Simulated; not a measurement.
in.yaml

```yaml
crystal:
  periodic: [false, false, false]
  atoms:
    - {symbol: Br, position_ang: [0.000000, 0.000000, 0.000000]}
    - {symbol: H, position_ang: [0.000000, 0.000000, 1.108000]}
basis:
  gaussian: {orbitals: cc-pVDZ}
magnetization: {spin_polarized: true, initial_magnetization: 0}
hamiltonian: {xc: {name: r2SCAN}}
correlation: {method: ccsd_t, electrons: all}
```

```sh
$ dft run in.yaml --threads 1 --pin off --events-out ev --progress --plain --max-ram 2393MiB
```

Log:

```
359 factors; integrals over basis functions are off by at most 4.7e-4 eV
mean field evaluation 1: about -70058.9161 eV, gradient 5.6e0 eV
mean field evaluation 2: about -70058.9151 eV, gradient 5.6e0 eV
mean field evaluation 4: about -70059.1076 eV, gradient 3.2e-1 eV
mean field evaluation 8: about -70059.1080 eV, gradient 4.7e-4 eV
mean field -70059.10797328 eV, -2574.6247302489 hartree, gradient 1.1e-6 eV, S^2 0.000000; 0 other end points of the search recorded, 0 dependent functions left out
reference -70011.60963667 eV, -2572.8791985740 hartree; 18, 18 occupied and 14, 14 virtual orbitals, 359 factors
second order -4.06159932 eV of doubles, -0.15758169 eV of singles
cycle   1  -4.38080126 eV  change   -1.7e-1 eV  update   3.1e-2
cycle   2  -4.46033169 eV  change   -8.0e-2 eV  update   7.9e-3
cycle   3  -4.46560520 eV  change   -5.3e-3 eV  update   2.1e-3
cycle   4  -4.46606138 eV  change   -4.6e-4 eV  update   3.4e-4
cycle   5  -4.46598021 eV  change    8.1e-5 eV  update   6.4e-5
cycle   6  -4.46598657 eV  change   -6.4e-6 eV  update   1.4e-5
perturbative correction -0.07531437 eV, -0.0027677519 hartree
Total energy: -70016.15093760 eV, -2573.0460883051 hartree
```

Ran on 1 thread of Arm Neoverse V1, shared host: 2.2 s wall, 0.17 GiB peak host memory.
